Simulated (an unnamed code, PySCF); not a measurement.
# CH2F (SMILES [CH2]F, multiplicity 2): properties at several levels of theory

**Molecular properties.** Dipole moment: 1.31 D (B3LYP/def2-TZVPD, PySCF) [1]. Dipole moment: 1.36 D (M06-2X/def2-TZVPD, PySCF) [2]. Dipole moment: 1.16 D (PBE/def2-TZVPD, PySCF) [1]. Dipole moment: 1.12 D (PBE/def2-TZVPD, PySCF) [2]. Dipole moment: 1.29 D (ωB97X/def2-TZVPD, PySCF) [2]. Mean static polarisability: 16.6 bohr³ (B3LYP/def2-TZVPD, PySCF) [1]. Mean static polarisability: 16.1 bohr³ (M06-2X/def2-TZVPD, PySCF) [2]. Mean static polarisability: 17.3 bohr³ (PBE/def2-TZVPD, PySCF) [2]. Mean static polarisability: 17.3 bohr³ (PBE/def2-TZVPD, PySCF) [1]. Mean static polarisability: 16.2 bohr³ (ωB97X/def2-TZVPD, PySCF) [2]. Atomisation energy: 314.0 kcal/mol (CCSD(T)/CBS(cc-pVQZ,cc-pV5Z) + [CCSDT(Q) - CCSD(T)]/cc-pVTZ + core + X2C, the unnamed code) [3].

[1] gas phase, geometry B3LYP-D3(BJ)/def2-TZVPD. [2] gas phase, geometry PBE0-D3(BJ)/def2-TZVPD. [3] electronic, to ground-state atoms. No spin-orbit coupling.

Each value carries the errors of the level beside it; levels differ from row to row.
